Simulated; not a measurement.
Input file:

```yaml
crystal:
  periodic: [false, false, false]
  atoms:
    - {symbol: Ru, position_ang: [0.000000, 0.000000, 0.000000]}
    - {symbol: O, position_ang: [0.000000, 0.000000, 1.666400]}
basis:
  gaussian: {orbitals: def2-SVP}
magnetization: {spin_polarized: true, initial_magnetization: 4}
correlation: {method: ccsd_t, electrons: outside_noble_gas}
scf: {lower_state_search: light}
```

```sh
$ dft run in.yaml --threads 1 --pin off --events-out ev --progress --plain --max-ram 2393MiB
```

Output:

```
462 factors; integrals over basis functions are off by at most 1.6e-3 eV
mean field evaluation 1: about -4592.2817 eV, gradient 1.9e1 eV
mean field evaluation 2: about -4592.4443 eV, gradient 1.9e1 eV
mean field evaluation 4: about -4593.9013 eV, gradient 5.1e0 eV
mean field evaluation 8: about -4594.0953 eV, gradient 6.8e-1 eV
mean field evaluation 16: about -4594.1502 eV, gradient 1.8e-1 eV
mean field evaluation 32: about -4594.1835 eV, gradient 1.2e-6 eV
mean field evaluation 64: about -4594.0935 eV, gradient 9.9e-1 eV
mean field evaluation 96: about -4594.1835 eV, gradient 1.7e-5 eV
mean field evaluation 128: about -4591.9734 eV, gradient 1.1e-2 eV
mean field evaluation 160: about -4592.9974 eV, gradient 1.1e0 eV
...
cycle   3  -9.96682092 eV  change   -5.2e-3 eV  update   2.6e-3
cycle   4  -9.96788710 eV  change   -1.1e-3 eV  update   1.0e-3
cycle   5  -9.97045559 eV  change   -2.6e-3 eV  update   5.2e-4
cycle   6  -9.97124951 eV  change   -7.9e-4 eV  update   2.8e-4
cycle   7  -9.97176665 eV  change   -5.2e-4 eV  update   1.1e-4
cycle   8  -9.97184720 eV  change   -8.1e-5 eV  update   5.4e-5
cycle   9  -9.97179073 eV  change    5.6e-5 eV  update   2.4e-5
cycle  10  -9.97178348 eV  change    7.2e-6 eV  update   1.2e-5
cycle  11  -9.97177006 eV  change    1.3e-5 eV  update   6.4e-6
cycle  12  -9.97176522 eV  change    4.8e-6 eV  update   3.1e-6
perturbative correction -0.46569741 eV, -0.0171140643 hartree
WARN: the results are in doubt because among natural orbitals full CI differs from the method by -0.080 eV
Total energy: -4604.62091903 eV, -169.2166976502 hartree
In doubt: among natural orbitals full CI differs from the method by -0.080 eV
```

Ran on 1 thread of Arm Neoverse V2, shared host: 18 s wall, 0.15 GiB peak host memory.
